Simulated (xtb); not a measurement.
CHO (SMILES [CH-]=O), charge -1, singlet, at the geometry of the source list. Base run: GFN2-xTB (xtb).

Geometry (Å):
```xyz
3

O      0.0000     0.3115     1.0093
C      0.0000     0.3115    -0.2109
H      0.0000    -0.6229    -0.7984
```
Charge -1, spin multiplicity 1.
All else is at xtb's defaults.
Base energy -6.75702 Eh.

The base run was repeated with changes; each row names its change, and settings that it needs were set with it.

```tsv
change	ΔE vs base (mEh)	HOMO-LUMO gap (eV)	G_solv (kcal/mol)	SCF cycles
base	0.000	1.79	-	10
alpb = cs2	-81.959	1.77	-51.52	10
etemp = 1000	0.000	1.79	-	10
etemp = 10000	?	?	-	10
gbsa = thf	?	?	?	10
alpb = benzene	-94.256	1.78	-59.23	10
etemp = 3000	-1.166	1.80	-	10
alpb = methanol	-112.6	1.80	-70.95	9
acc = 30	0.000	1.79	-	9
```

**Question.** What belongs in the gaps?

**Answer.** 
- etemp = 10000, ΔE vs base (mEh): -37.926
- etemp = 10000, HOMO-LUMO gap (eV): 1.85
- gbsa = thf, ΔE vs base (mEh): -104.4
- gbsa = thf, HOMO-LUMO gap (eV): 1.82
- gbsa = thf, G_solv (kcal/mol): -65.97

ALPB and GBSA are two models with their own fitted parameters for each solvent, which aren't always the measured dielectric constant.
